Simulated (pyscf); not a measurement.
Elementary routes open to F–CH(F)–O–SiH₂–O–SiH₃ in the gas phase (singlet surface):
A. O=CH–F + F–SiH₂–O–SiH₃ (C–F, O–Si broken; F–Si formed)
B. O=C(F)–F + H₃Si–O–SiH₃ (C–H, O–Si broken; H–Si formed)

Structures and frequencies: ωB97X-D3(BJ)/def2-SVP in PySCF.

### Question
Rank the routes by free-energy barrier at 298 K, lowest first, for ωB97M-D3(BJ)/def2-TZVP energies (ideal gas, 1 atm, RRHO with modes under 100 cm⁻¹ raised to 100, one conformer, R ln 2 for chiral ones without a mode under 150 cm⁻¹).

### Answer
A (1.31 eV), B (2.79 eV)

Route A is the fastest of these, ahead of the next by 1.48 eV. The most stable products are those of A (ΔG = -0.81 eV), so kinetics and thermodynamics agree. At 1200 K A is still the fastest. Only these routes are compared; each barrier is that of the saddle found, and lower ones may exist.
